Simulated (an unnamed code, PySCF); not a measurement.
Species: sum formula BOCl (charge 0, singlet). 
Coordinates optimised at B3LYP-D3(BJ)/def2-TZVP (unnamed code):
```
B
O 1 1.2048
Cl 1 1.6862 2 180.00
```
Charge 0, spin multiplicity 1.


Quantity: enthalpy of formation at 298 K (from the atomisation energy, B3LYP-D3(BJ)/def2-TZVP harmonic zero-point and thermal terms from PySCF, and the atoms' enthalpies of formation in the G2/97 table, which holds older values for B and Si; no spin-orbit terms, and no core term in the frozen-core levels), in kcal/mol. Cores are frozen in the correlated levels unless marked. Open shells are spin-unrestricted. Spin-orbit coupling is left out. Non-relativistic. The coupled-cluster limit lacks core correlation, which all-electron functionals hold. Basis-set limits of correlation are two-point, X^-3; Hartree-Fock from the larger set.

Measured: -75.0 kcal/mol (CRC Handbook, as tabulated in the package chemicals); it holds spin-orbit and relativistic effects, which these rows lack, and core correlation, which the frozen-core levels lack. This is an older compilation, not checked against later work.

```json
[
 {"level": "HF/cc-pwCVTZ", "program": "unnamed code", "enthalpy of formation at 298 K (kcal/mol)": "4.6", "error against measurement": "79.6"},
 {"level": "BP86-D4/def2-TZVPD", "program": "PySCF + dftd4", "enthalpy of formation at 298 K (kcal/mol)": "-99.3", "error against measurement": "-24.3"},
 {"level": "TPSS-D4/def2-TZVPD", "program": "PySCF + dftd4", "enthalpy of formation at 298 K (kcal/mol)": "-85.2", "error against measurement": "-10.2"},
 {"level": "B97M-V/def2-TZVPD", "program": "unnamed code", "enthalpy of formation at 298 K (kcal/mol)": "-92.0", "error against measurement": "-17.0"},
 {"level": "RI-MP2/CBS(cc-pV(T+d)Z,cc-pV(Q+d)Z)", "program": "unnamed code", "enthalpy of formation at 298 K (kcal/mol)": "-107.8", "error against measurement": "-32.8"},
 {"level": "CCSD(T)/cc-pVTZ", "program": "unnamed code", "enthalpy of formation at 298 K (kcal/mol)": "-75.7", "error against measurement": "-0.7"},
 {"level": "CCSD(T)/CBS(aug-cc-pV(T+d)Z,aug-cc-pV(Q+d)Z)", "program": "unnamed code", "enthalpy of formation at 298 K (kcal/mol)": "-86.6", "error against measurement": "-11.6"}
]
```
